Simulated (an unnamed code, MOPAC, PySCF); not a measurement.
The same groups moved round the core (propene methyl). Isolated molecules, 0 K electronic values unless said otherwise. One relaxed conformer stands for each flexible species; it need not be the lowest. Strings in code marks are SMILES.

Quantity: vertical ionisation energy (energy after one electron is removed minus that of the parent at the parent's geometry), in eV.

Level 1: frozen-core MP2/cc-pVTZ // PBE0-D3(BJ)/def2-TZVP (unnamed code)
Level 2: PBE/6-31G* // PBE0-D3(BJ)/def2-TZVP (PySCF)
Level 3: minus the HOMO energy of B3LYP-D3(BJ)/def2-TZVP // PBE0-D3(BJ)/def2-TZVP (PySCF)
Level 4: minus the HOMO energy of PM3 // PBE0-D3(BJ)/def2-TZVP (MOPAC)

```csv
species,level 1,level 2,level 3,level 4
`C=C(C)C`,[?],9.02,6.83,9.84
`C/C=C/C`,[?],8.84,6.69,9.73
`C=CCC` (C–C–C–C torsion 120°),[?],9.38,7.15,10.21
```

Q: What belongs in the gaps?

A: 
- `C=C(C)C`, level 1: 9.59
- `C/C=C/C`, level 1: 9.49
- `C=CCC` (C–C–C–C torsion 120°), level 1: 9.97
